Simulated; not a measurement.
Job for the program: R-PBE/def2-TZVPPD on C2H4 (SMILES C=C) with ghost functions, monomers drawn apart or pushed together. Files ending in .json are basis or fitting sets from the Basis Set Exchange.

Input:
```yaml
crystal:
  periodic: [false, false, false]
  atoms:
    - {symbol: C, position_ang: [0.41597593, -0.57156459, 3.01945943]}
    - {symbol: C, position_ang: [-0.31717730, 0.52521346, 3.17725641]}
    - {symbol: H, position_ang: [-0.03854021, -1.54922396, 2.91386288]}
    - {symbol: H, position_ang: [1.49844782, -0.53413060, 2.99924102]}
    - {symbol: H, position_ang: [0.13757524, 1.50171352, 3.29216481]}
    - {symbol: H, position_ang: [-1.39939301, 0.48659238, 3.20680347]}
basis:
  gaussian:
    orbitals: def2-TZVPPD.json
    ghost_atoms:
      - {symbol: F, position_ang: [-0.04401971, 0.39980914, -0.26978324]}
      - {symbol: H, position_ang: [-0.01821981, 0.28339397, 0.65836339]}
hamiltonian:
  xc: {name: PBE}
scf: {lower_state_search: off}
```

Program output:

```
WARN dft: RAYON_NUM_THREADS=2 ignored (pool sized by the plan → 2); use --threads N
Functional definition: PBE
these checks for a lower state are left out or cut short: stability, starts, cluster_reference, orbital_swaps, neighbouring_geometries, increment
integrals: 0.07 GiB planned
828 factors; their error is unknown
mean field: 0.69 GiB planned
mean field evaluation 1: about -2128.2522 eV, gradient 5.7e1 eV
mean field evaluation 2: about -2116.9091 eV, gradient 8.3e1 eV
mean field evaluation 4: about -2136.1647 eV, gradient 9.1e-1 eV
mean field evaluation 8: about -2136.1456 eV, gradient 5.1e-1 eV
mean field evaluation 16: about -2136.1459 eV, gradient 1.9e-6 eV
mean field -2136.14589046 eV, -78.5019135427 hartree, gradient 1.9e-6 eV, S^2 0.000000; 0 other end points of the search recorded, 0 dependent functions left out
reference -2136.14592687 eV, -78.5019148807 hartree; 8, 8 occupied and 191, 191 virtual orbitals, 828 factors
Total energy: -2136.14592687 eV, -78.5019148807 hartree
Checks for a lower state left out: stability, starts, cluster_reference, orbital_swaps, neighbouring_geometries, increment
```

The calculation finished and met its thresholds.

Cost: roughly 1.0 core-seconds.
